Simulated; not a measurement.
in.yaml

```yaml
crystal:
  periodic: [false, false, false]
  atoms:
    - {symbol: As, position_ang: [0.000120, -0.333627, 0.415102]}
    - {symbol: Se, position_ang: [0.000089, -0.295148, -2.870673]}
    - {symbol: H, position_ang: [0.000053, 1.180466, 0.505156]}
    - {symbol: H, position_ang: [-0.000261, -0.551692, 1.950416]}
basis:
  gaussian: {orbitals: 6-31G}
magnetization: {spin_polarized: true, initial_magnetization: 3}
correlation: {method: bccd_t, electrons: outside_noble_gas, diis_vectors: 2}
scf: {lower_state_search: off}
output: {forces: true}
```

```sh
$ dft run in.yaml --threads 1 --pin off --events-out ev --progress --plain --max-ram 2393MiB
```

Log:

```
these checks for a lower state are left out or cut short: starts, cluster_reference, orbital_swaps, neighbouring_geometries, increment
570 factors; integrals over basis functions are off by at most 7.3e-4 eV
mean field evaluation 1: about -126108.6028 eV, gradient 7.3e0 eV
mean field evaluation 2: about -126108.6287 eV, gradient 7.3e0 eV
mean field evaluation 4: about -126109.7566 eV, gradient 1.7e0 eV
mean field evaluation 8: about -126109.8387 eV, gradient 3.1e-1 eV
mean field evaluation 16: about -126109.8426 eV, gradient 1.3e-2 eV
mean field evaluation 32: about -126109.8426 eV, gradient 9.6e-6 eV
mean field evaluation 64: about -126109.8433 eV, gradient 2.1e-7 eV
mean field -126109.84328724 eV, -4634.4512604843 hartree, gradient 2.0e-10 eV, S^2 3.759651; 1 other end points of the search recorded, 0 dependent functions left out
28 core orbitals not correlated: weight in the atoms' cores, before any rotation towards them, 0.999 or more for the frozen orbitals, at most 0.000 for the correlated occupied ones
reference -126109.84328724 eV, -4634.4512604843 hartree; 8, 5 occupied and 26, 29 virtual orbitals, 570 factors
second order -1.92392857 eV of doubles, -0.00000000 eV of singles
cycle   1  -2.34806043 eV  change   -4.2e-1 eV  update   5.5e-2
cycle   2  -2.53980076 eV  change   -1.9e-1 eV  update   2.3e-2
cycle   3  -2.54633198 eV  change   -6.5e-3 eV  update   7.3e-3
...
cycle 290  -2.54836497 eV  change   7.8e-12 eV  update   7.9e-9
cycle 291  -2.54836497 eV  change   1.2e-12 eV  update   7.9e-9
cycle 292  -2.54836497 eV  change  -7.7e-12 eV  update   7.9e-9
cycle 293  -2.54836497 eV  change  -4.3e-12 eV  update   7.9e-9
cycle 294  -2.54836497 eV  change  -2.4e-12 eV  update   7.9e-9
cycle 295  -2.54836497 eV  change  -6.1e-12 eV  update   7.9e-9
cycle 296  -2.54836497 eV  change  -2.0e-11 eV  update   7.9e-9
cycle 297  -2.54836497 eV  change  -8.0e-12 eV  update   7.8e-9
cycle 298  -2.54836497 eV  change  -1.4e-11 eV  update   7.8e-9
cycle 299  -2.54836497 eV  change  -1.5e-11 eV  update   7.8e-9
Error: not converged in 300 cycles: update norm 7.668e-9, energy change -3.652e-11 eV, smallest ratio of the change in the update to the step in singles and doubles: 1.9e-3
```

The run gave no result to rely on (not converged).

Ran on 1 thread of Arm Neoverse V2, shared host: 29 s wall, 0.22 GiB peak host memory.
